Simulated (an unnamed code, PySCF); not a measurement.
Gas-phase reaction (SMILES): OCl (HOCl) → [O]Cl + H atom; the H-O bond at the site shown breaks (other sites are not compared here).

Structures are relaxed separately at B3LYP-D3(BJ)/def2-TZVP in the unnamed code. Cores are frozen in the correlated levels unless marked. UHF or UKS for open shells. Spin-orbit coupling is left out. No relativistic terms. Basis-set limits of correlation are two-point, X^-3; Hartree-Fock from the larger set. Thermal terms are rigid-rotor harmonic-oscillator values from B3LYP-D3(BJ) frequencies (PySCF) at 298.15 K and 1 atm. 1 Eh = 627.5095 kcal/mol. Atoms have translation alone.

```json
[
 {"species": "OCl (HOCl)", "E, CCSD(T)/CBS(aug-cc-pV(T+d)Z,aug-cc-pV(Q+d)Z) (unnamed code) (Eh)": "-535.47498", "E, wB97X-V/def2-TZVPD (unnamed code) (Eh)": "-535.91103", "H - E (Eh)": "0.01698"},
 {"species": "[O]Cl", "E, CCSD(T)/CBS(aug-cc-pV(T+d)Z,aug-cc-pV(Q+d)Z) (unnamed code) (Eh)": "-534.81276", "E, wB97X-V/def2-TZVPD (unnamed code) (Eh)": "-535.25552", "H - E (Eh)": "0.00532"},
 {"species": "H atom", "E, CCSD(T)/CBS(aug-cc-pV(T+d)Z,aug-cc-pV(Q+d)Z) (unnamed code) (Eh)": "-0.49995", "E, wB97X-V/def2-TZVPD (unnamed code) (Eh)": "-0.50049", "H - E (Eh)": "0.00236"}
]
```

Task: Work out ΔE and ΔH at 298.15 K at the first level, then ΔH at the second.

Result: 
1. ΔE = [(-534.81276) + (-0.49995)] - [(-535.47498)] = 0.16227 Eh = 101.8 kcal/mol at CCSD(T)/CBS(aug-cc-pV(T+d)Z,aug-cc-pV(Q+d)Z).
2. The terms H - E add up to -0.00930 Eh, so ΔH = (0.16227 + (-0.00930))×627.5095 = 96.0 kcal/mol.
3. At wB97X-V/def2-TZVPD the same steps give ΔE = 97.3 and ΔH = 91.4 kcal/mol, a shift of -4.6 from the first level.
4. Tabulated enthalpies of formation (OCl (HOCl) -18.4 kcal/mol, ATcT 1.112; [O]Cl 24.2 kcal/mol, G2/97 table; H atom 52.1 kcal/mol, ATcT 1.112) give ΔH = 94.7, so the errors are +1.3 and -3.3 kcal/mol; the tables hold anharmonic motion, scalar relativity, spin-orbit effects, which both levels lack, and core correlation, which the frozen-core level lacks. G2/97 and CRC values are older and not checked against later work.
